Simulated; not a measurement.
Input file:

```yaml
crystal:
  periodic: [false, false, false]
  atoms:
    - {symbol: W, position_ang: [0.000000, 0.000000, 0.000000]}
    - {symbol: Ge, position_ang: [0.000000, 0.000000, 2.245375]}
basis:
  gaussian: {orbitals: def2-SVP}
total_charge: 1
magnetization: {spin_polarized: false, initial_magnetization: 1}
correlation: {method: afqmc, electrons: outside_noble_gas}
scf: {lower_state_search: off}
output: {forces: true}
```

```sh
$ dft run in.yaml --threads 1 --pin off --events-out ev --progress --plain --max-ram 2393MiB
```

(1) One thing in this input was set wrong on purpose, beside settings that are merely unusual. What is the gravest fault, and what does the program do?

## Answers

(1) A method name that the input doesn't accept. How the run ends: refused.
```
Error: YAML parse error: error: line 10 column 23: unknown variant `afqmc`, expected one of mp2, rpa, ccsd, ccsd_t, bccd, bccd_t, ccsdt, ccsdt_q, ccsdt_q_b, ccsdtq, fci, sc_nevpt2, fic_nevpt4_sd, fic_mrcisd_q, fic_mrcisd_q_relaxed
  --> <input>:10:23
   |
 8 | total_charge: 1
 9 | magnetization: {spin_polarized: false, initial_magnetization: 1}
10 | correlation: {method: afqmc, electrons: outside_noble_gas}
   |                       ^ unknown variant `afqmc`, expected one of mp2, rpa, ccsd, ccsd_t, bccd, bccd_t, ccsdt, ccsdt_q, ccsdt_q_b, ccsdtq, fci, sc_nevpt2, fic_nevpt4_sd, fic_mrcisd_q, fic_mrcisd_q_relaxed
11 | scf: {lower_state_search: off}
12 | output: {forces: true}
   |
```

Time and hardware: the CCSD(T)/def2-SVP run behind this (2 atoms in its input) lasted 0.03 s of wall time on one thread of Arm Neoverse V2. The host was shared with other jobs. The program was a development build.
